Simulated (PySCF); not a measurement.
C4H10S.
SMILES with atom numbers: `[CH3:1][CH2:2][CH2:3][CH2:4][SH:5]` (hydrogens: H6, H7, H8 on C1; H9, H10 on C2; H11, H12 on C3; H13, H14 on C4; H15 on S5)

The same species was optimised twice, with GFN2-xTB and with PBE0-D3(BJ)/def2-SVP (PySCF), and the same property calculations (PySCF, gas phase) were run on both structures.

| coordinate | GFN2-xTB | PBE0-D3(BJ)/def2-SVP | change |
| --- | --- | --- | --- |
| S5–H15 (Å) | 1.332 | 1.351 | +0.019 |
| C1–H6 (Å) | 1.088 | 1.102 | +0.014 |
| C1–H8 (Å) | 1.088 | 1.102 | +0.014 |
| C1–H7 (Å) | 1.087 | 1.100 | +0.013 |
| C4–H14 (Å) | 1.090 | 1.102 | +0.012 |
| C2–H10 (Å) | 1.092 | 1.104 | +0.012 |
| C2–H9 (Å) | 1.093 | 1.104 | +0.011 |
| C3–H11 (Å) | 1.094 | 1.105 | +0.011 |
| C4–H13 (Å) | 1.091 | 1.102 | +0.011 |
| C3–H12 (Å) | 1.092 | 1.103 | +0.011 |
| C4–S5 (Å) | 1.827 | 1.819 | -0.008 |
| C2–C3 (Å) | 1.528 | 1.524 | -0.004 |
| C1–C2 (Å) | 1.524 | 1.520 | -0.004 |
| C3–C4 (Å) | 1.520 | 1.519 | -0.001 |
| H13–C4–H14 (°) | 108.9 | 106.5 | -2.4 |
| C3–C4–S5 (°) | 112.3 | 114.5 | +2.2 |
| H9–C2–H10 (°) | 107.6 | 105.7 | -1.9 |
| H11–C3–H12 (°) | 107.7 | 105.8 | -1.9 |
| C1–C2–C3 (°) | 111.5 | 113.1 | +1.6 |
| S5–C4–H13 (°) | 107.8 | 109.4 | +1.6 |
| C2–C3–C4 (°) | 111.4 | 113.0 | +1.6 |
| C2–C1–H7 (°) | 110.5 | 111.6 | +1.1 |
| C1–C2–C3–C4 (°) | -179 | 180 | -1 |
| C2–C3–C4–S5 (°) | -179 | -177 | +2 |

Rotational constants: A = 15950, B = 1335, C = 1279 MHz (GFN2-xTB) against A = 16280, B = 1312, C = 1260 MHz (PBE0-D3(BJ)/def2-SVP).

On the GFN2-xTB structure: HOMO (eV) -6.70 [PBE0/pcSseg-1]; LUMO (eV) 0.70 [PBE0/pcSseg-1]; dipole (D) 1.93 [PBE0/pcSseg-1]; GIAO shielding of C1 (ppm) 169.9 [PBE0/pcSseg-1]; GIAO shielding of C2 (ppm) 158.8 [PBE0/pcSseg-1]; GIAO shielding of C3 (ppm) 141.6 [PBE0/pcSseg-1]; GIAO shielding of C4 (ppm) 154.6 [PBE0/pcSseg-1]; GIAO shielding of S5 (ppm) 578.5 [PBE0/pcSseg-1].

Q: What do these properties become on the PBE0-D3(BJ)/def2-SVP structure?

A: 
```json
{"property": "HOMO (eV)", "level": "PBE0/pcSseg-1", "on GFN2-xTB": "-6.70", "on PBE0-D3(BJ)/def2-SVP": "-6.75", "change": "-0.05"}
{"property": "LUMO (eV)", "level": "PBE0/pcSseg-1", "on GFN2-xTB": "0.70", "on PBE0-D3(BJ)/def2-SVP": "0.65", "change": "-0.05"}
{"property": "dipole (D)", "level": "PBE0/pcSseg-1", "on GFN2-xTB": "1.93", "on PBE0-D3(BJ)/def2-SVP": "1.87", "change": "-0.06"}
{"property": "energy, GFN2-xTB geometry as zero (kcal/mol)", "level": "PBE0/pcSseg-1", "on GFN2-xTB": "0.0", "on PBE0-D3(BJ)/def2-SVP": "-0.7", "change": "-0.7"}
{"property": "GIAO shielding of C1 (ppm)", "level": "PBE0/pcSseg-1", "on GFN2-xTB": "169.9", "on PBE0-D3(BJ)/def2-SVP": "168.1", "change": "-1.8"}
{"property": "GIAO shielding of C2 (ppm)", "level": "PBE0/pcSseg-1", "on GFN2-xTB": "158.8", "on PBE0-D3(BJ)/def2-SVP": "158.0", "change": "-0.8"}
{"property": "GIAO shielding of C3 (ppm)", "level": "PBE0/pcSseg-1", "on GFN2-xTB": "141.6", "on PBE0-D3(BJ)/def2-SVP": "141.4", "change": "-0.2"}
{"property": "GIAO shielding of C4 (ppm)", "level": "PBE0/pcSseg-1", "on GFN2-xTB": "154.6", "on PBE0-D3(BJ)/def2-SVP": "153.6", "change": "-1.0"}
{"property": "GIAO shielding of S5 (ppm)", "level": "PBE0/pcSseg-1", "on GFN2-xTB": "578.5", "on PBE0-D3(BJ)/def2-SVP": "573.9", "change": "-4.6"}
```

The heavy atoms differ by 0.024 Å rms after alignment. Among all bonds S5–H15 changes most (+0.019 Å). Changes are differences of the printed values. Neither structure is proved a minimum here.

The values belong to the conformer `[CH3:1][CH2:2][CH2:3][CH2:4][SH:5]`: C1–C2–C3–C4 180°, C2–C3–C4–S5 -177°, H–S5–C4–C3 -64°.

Wall-clock times with 15 atoms in the input: PBE0/pcSseg-1 NMR shielding, 14 s; PBE0-D3(BJ)/def2-SVP geometry optimisation, 16 s. They ran on one thread (processor not recorded). The times give a sense of scale, and aren't a controlled comparison.
